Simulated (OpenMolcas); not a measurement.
## C3H4F2: a line through the functionals

C3H4F2 has 9 atoms, charge 0, and is taken as a singlet. As SMILES, `C/C(F)=C\F`. Geometry: relaxed at PBE0-D4/def2-TZVP.

The electronic atomisation energy y, in eV, basis 6-31G(d); a is the functional's share of exact exchange. Programs: OpenMolcas 26.06.

| functional | program | a | y (eV) |
| --- | --- | --- | --- |
| PBE | OpenMolcas | 0 | 39.67 |
| r2SCAN | OpenMolcas | 0 | 38.30 |
| B3LYP | OpenMolcas | 0.2 | 38.06 |
| PBE0 | OpenMolcas | 0.25 | ? |
| BHLYP | OpenMolcas | 0.5 | 36.48 |

**Question.** Fit y = c + s·a to the known rows and predict PBE0.

**Answer.** 
1. Means of the 4 rows: a = 0.1750, y = 38.127.
2. Σ(Δa)² = 0.1675, Σ(Δa·Δy) = -0.83725, so the slope is -0.83725/0.1675 = -4.9985.
3. Intercept: 38.127 − (-4.9985) × 0.1750 = 39.002. The largest residual of the fit is 0.70.
4. PBE0: 39.002 + (-4.9985) × 0.25 = 37.75 eV.

The run gave 38.45 eV, so the prediction is off by -0.70 eV, within the largest residual. The rows mix families of semi-local functionals, which the line can't see.

Run times: 20 timed runs behind this took 2 to 41 s of wall time each (median 4.1 s), on one thread of Arm Neoverse V1 or Arm Neoverse V2. Launch command of the longest: `pymolcas calc.input > calc.log`. The hosts were shared with other jobs, which can slow a run.
